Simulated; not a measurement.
# Nudged elastic band run: BFH₄

The input (input.yaml):

```yaml
crystal:
  periodic: [false, false, false]
  atoms:
    - { symbol: B, position_ang: [-0.009278, 0.4495, 0.025283] }
    - { symbol: F, position_ang: [-0.019343, 0.904121, 1.261896] }
    - { symbol: H, position_ang: [1.063561, 0.296143, -0.510912] }
    - { symbol: H, position_ang: [-1.074023, 0.229753, -0.503896] }
    - { symbol: H, position_ang: [0.079743, -2.371733, 0.65506] }
    - { symbol: H, position_ang: [0.070741, -2.033683, 1.336769] }
basis:
  gaussian: { orbitals: def2-SVP }
hamiltonian:
  xc: pbe0
  dispersion: d4
neb:
  order_check: false
  images: 5
  f_tol: 0.05
  max_iterations: 60
  spring: 0.5
  final_atoms:
    - { symbol: B, position_ang: [0.01423265, -0.35144362, -0.2159031] }
    - { symbol: F, position_ang: [0.01025253, -0.04661472, 1.65677945] }
    - { symbol: H, position_ang: [1.0396289, 0.2183552, -0.50208387] }
    - { symbol: H, position_ang: [-1.0450843, 0.1555273, -0.49661954] }
    - { symbol: H, position_ang: [0.05106747, -1.56238738, -0.09040812] }
    - { symbol: H, position_ang: [0.04130375, -0.93933578, 1.91243517] }
  initial_path:
    images:
      - { positions_ang: [[-0.009278, 0.4495, 0.025283], [-0.019343, 0.904121, 1.261896], [1.063561, 0.296143, -0.510912], [-1.074023, 0.229753, -0.503896], [0.079743, -2.371733, 0.65506], [0.070741, -2.033683, 1.336769]] }
      - { positions_ang: [[-0.00645398, 0.30224941, 0.01981128], [-0.01323117, 0.59370871, 1.40076529], [1.05229526, 0.20484586, -0.5358862], [-1.05975933, 0.15919804, -0.53132079], [0.07459368, -2.05256302, 0.58640186], [0.06395653, -1.73333801, 1.32442855]] }
      - { positions_ang: [[-0.00362995, 0.15499881, 0.01433956], [-0.00711934, 0.28329642, 1.53963458], [1.04102952, 0.11354873, -0.56086039], [-1.04549566, 0.08864308, -0.55874558], [0.06944436, -1.73339303, 0.51774372], [0.05717207, -1.43299301, 1.31208811]] }
      - { positions_ang: [[-0.00080593, 0.00774822, 0.00886784], [-0.00100751, -0.02711586, 1.67850387], [1.02976378, 0.02225159, -0.58583459], [-1.03123199, 0.01808812, -0.58617037], [0.06429504, -1.41422305, 0.44908558], [0.0503876, -1.13264802, 1.29974766]] }
      - { positions_ang: [[0.00420693, -0.11198239, -0.0660558], [0.00274583, -0.03361548, 1.67126239], [1.03305216, 0.08761946, -0.55791768], [-1.03584942, 0.06390118, -0.55632009], [0.05988585, -1.46361116, 0.26925435], [0.04735965, -1.0682106, 1.50397683]] }
      - { positions_ang: [[0.00921979, -0.231713, -0.14097945], [0.00649918, -0.0401151, 1.66402092], [1.03634053, 0.15298733, -0.53000077], [-1.04046686, 0.10971424, -0.52646982], [0.05547666, -1.51299927, 0.08942312], [0.0443317, -1.00377319, 1.708206]] }
      - { positions_ang: [[0.01423265, -0.35144362, -0.2159031], [0.01025253, -0.04661472, 1.65677945], [1.0396289, 0.2183552, -0.50208387], [-1.0450843, 0.1555273, -0.49661954], [0.05106747, -1.56238738, -0.09040812], [0.04130375, -0.93933578, 1.91243517]] }
```

Launched with:

```bash
$ dft run input.yaml --threads 1 --pin off --max-ram 2048MiB --backend cpu --events-out ev --progress --plain --runs-dir out
```

Output, in part (warnings, iteration lines, the closing report on the highest movable image, with atoms numbered from 0):

```
NEB end point (image 0): max|allowed force component| = 6.011e-3 eV/Å (the criterion of neb.relax_end_points is 1.000e-2)
NEB end point (image 6): max|allowed force component| = 9.429e-3 eV/Å (the criterion of neb.relax_end_points is 1.000e-2)
NEB iter   1: max|band force component| = 4.310e0 eV/Å  barrier→ = 2.5570 eV  barrier← = 1.3779 eV  Δτ_max = 0.2000 Å  (140 SCF iters)
NEB iter   2: max|band force component| = 2.751e0 eV/Å  barrier→ = 1.5081 eV  barrier← = 0.3290 eV  Δτ_max = 0.2000 Å  (125 SCF iters)
NEB iter   3: max|band force component| = 3.545e0 eV/Å  barrier→ = 1.5991 eV  barrier← = 0.4200 eV  Δτ_max = 0.1031 Å  (119 SCF iters)
NEB iter   4: max|band force component| = 4.240e0 eV/Å  barrier→ = 1.7448 eV  barrier← = 0.5657 eV  Δτ_max = 0.0499 Å  (116 SCF iters)
NEB iter   5: max|band force component| = 2.956e0 eV/Å  barrier→ = 1.6051 eV  barrier← = 0.4260 eV  Δτ_max = 0.0986 Å  (108 SCF iters)
NEB iter   6: max|band force component| = 1.232e0 eV/Å  barrier→ = 1.5032 eV  barrier← = 0.3241 eV  Δτ_max = 0.0973 Å  (111 SCF iters)
NEB iter   7: max|band force component| = 9.032e-1 eV/Å  barrier→ = 1.4338 eV  barrier← = 0.2548 eV  Δτ_max = 0.1874 Å  (113 SCF iters)
NEB iter   8: max|band force component| = 1.661e0 eV/Å  barrier→ = 1.3658 eV  barrier← = 0.1867 eV  Δτ_max = 0.0984 Å  (111 SCF iters)
NEB iter   9: max|band force component| = 1.066e0 eV/Å  barrier→ = 1.3468 eV  barrier← = 0.1677 eV  Δτ_max = 0.1007 Å  (110 SCF iters)
NEB iter  10: max|band force component| = 1.127e0 eV/Å  barrier→ = 1.3778 eV  barrier← = 0.1987 eV  CI = image 4  Δτ_max = 0.1142 Å  (113 SCF iters)
NEB iter  11: max|band force component| = 5.144e-1 eV/Å  barrier→ = 1.5050 eV  barrier← = 0.3259 eV  CI = image 4  Δτ_max = 0.1101 Å  (112 SCF iters)
NEB iter  12: max|band force component| = 1.683e-1 eV/Å  barrier→ = 1.4946 eV  barrier← = 0.3155 eV  CI = image 4  Δτ_max = 0.0332 Å  (110 SCF iters)
NEB iter  13: max|band force component| = 9.992e-2 eV/Å  barrier→ = 1.4949 eV  barrier← = 0.3159 eV  CI = image 4  Δτ_max = 0.0070 Å  (97 SCF iters)
NEB iter  14: max|band force component| = 2.827e-2 eV/Å  barrier→ = 1.4949 eV  barrier← = 0.3159 eV  CI = image 4  Δτ_max = 0.0000 Å  (196 SCF iters)
Total energy: -3450.39125259 eV, -126.7995397736 hartree
Atom 0 at     0.013375    -0.233322     0.020437 Å, force    -0.011861    -0.012138     0.021940 eV/Å
Atom 1 at     0.011271     0.063158     1.622821 Å, force     0.001427    -0.012571    -0.016265 eV/Å
Atom 2 at     1.061862     0.109515    -0.457149 Å, force     0.000383     0.001699     0.000069 eV/Å
Atom 3 at    -1.056209     0.055046    -0.446513 Å, force     0.004059     0.005015    -0.006524 eV/Å
Atom 4 at     0.046445    -1.518810     0.285203 Å, force     0.000515     0.002500    -0.006828 eV/Å
Atom 5 at     0.034657    -1.001487     1.239401 Å, force     0.005476     0.015495     0.007609 eV/Å
Dipole moment:     0.007015    -0.270764     0.075070 e Å
```

The forces met the threshold. Another band between the same ends (5 images) ends at a top of the same energy, where a vibrational analysis finds 1 clearly imaginary mode. The orbitals stay closed-shell, which can raise the energy where a bond breaks towards radicals; this wasn't checked here.

Final band (atoms are numbered from 1 in the order of the input):

| image | path coordinate (Å) | energy (eV) | B1–F2 (Å) | H5–H6 (Å) | B1–H5 (Å) |
| --- | --- | --- | --- | --- | --- |
| 0 | 0.00 | 0.00 | 1.32 | 0.76 | 2.89 |
| 1 | 0.51 | 0.01 | 1.32 | 0.76 | 2.41 |
| 2 | 1.01 | 0.12 | 1.33 | 0.76 | 1.97 |
| 3 | 1.51 | 0.62 | 1.40 | 0.80 | 1.56 |
| 4 | 2.01 | 1.49 | 1.63 | 1.09 | 1.31 |
| 5 | 2.44 | 1.25 | 1.85 | 1.56 | 1.23 |
| 6 | 2.87 | 1.18 | 1.90 | 2.10 | 1.22 |

Run time: 47 s on 1 thread of AMD EPYC 7R43 64-Core Processor (Zen 3) (shared host), peak memory 0.1 GiB.
